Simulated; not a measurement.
This script for the program's Python interface starts 2 runs on H5PSi, SMILES [SiH3]P. What input does the engine get in each?

`cas_h5psi.py`
```python
"""Active-space calculation on H5PSi."""

import dft

geometry_ang = [
    ("Si", (-0.6408, -0.3615, -0.3959)),
    ("P", (1.0613, -0.0091, 1.0077)),
    ("H", (-1.8255, -0.6029, 0.4263)),
    ("H", (-0.2989, -1.5443, -1.1846)),
    ("H", (-0.8905, 0.7689, -1.2937)),
    ("H", (0.6647, 1.2602, 1.3871)),
    ("H", (1.9298, 0.4888, 0.0531)),
]
molecule = dft.Crystal.molecule()
for symbol, xyz in geometry_ang:
    molecule = molecule.atom(symbol, xyz)

job = molecule.calculation()
job = job.basis(gaussian="6-31G*")
job = job.correlation(active_electrons=4, active_orbitals=4)
for method in [None, "sc_nevpt2"]:
    rep = (job if method is None else job.correlation(method)).run().report
    space = rep["configurations"]
    state = space["states"][0]
    print(method or "casscf", f"total {rep['free_energy_ev'] / 27.211386246:.6f} Ha, active-space state {state['energy']['hartree']:.6f} Ha, mean field {rep['reference_energy_ev'] / 27.211386246:.6f} Ha")
    print("  determinants", state["n_determinants"], " natural occupations", [round(n, 3) for n in space["natural_occupations"]])
print("effectively unpaired electrons, sum of min(n, 2 - n):", round(sum(min(n, 2 - n) for n in space["natural_occupations"]), 3))
```

Run 1:
```yaml
crystal:
  periodic: [false, false, false]
  atoms:
    - { symbol: Si, position_ang: [-0.6408, -0.3615, -0.3959] }
    - { symbol: P, position_ang: [1.0613, -0.0091, 1.0077] }
    - { symbol: H, position_ang: [-1.8255, -0.6029, 0.4263] }
    - { symbol: H, position_ang: [-0.2989, -1.5443, -1.1846] }
    - { symbol: H, position_ang: [-0.8905, 0.7689, -1.2937] }
    - { symbol: H, position_ang: [0.6647, 1.2602, 1.3871] }
    - { symbol: H, position_ang: [1.9298, 0.4888, 0.0531] }
basis:
  gaussian:
    orbitals: "6-31G*"
correlation:
  active_space:
    window:
      electrons: 4
      orbitals: 4
```

Run 2, against run 1:
```diff
+  method: sc_nevpt2
```

```console
$ python cas_h5psi.py
casscf total -632.562344 Ha, active-space state -632.562344 Ha, mean field -632.533365 Ha
  determinants 36  natural occupations [1.983, 1.978, 0.02, 0.019]
sc_nevpt2 total -632.714152 Ha, active-space state -632.562326 Ha, mean field -632.533365 Ha
  determinants 36  natural occupations [1.983, 1.978, 0.02, 0.019]
effectively unpaired electrons, sum of min(n, 2 - n): 0.078
```

Notes:
- Total energies depend on the basis set; only differences at equal settings carry meaning.
- The geometry is a force-field or estimated start, not a minimum of this method, and the basis set is short of its limit. The active space starts as a window about the frontier orbitals and is then optimised, not chosen by chemistry.
- Hardware and time: 3 s on 1 thread of Arm Neoverse V2, with other jobs on the host, peak memory 0.16 GiB.

(Lines on the test bed's own set-up are left out of the output.)
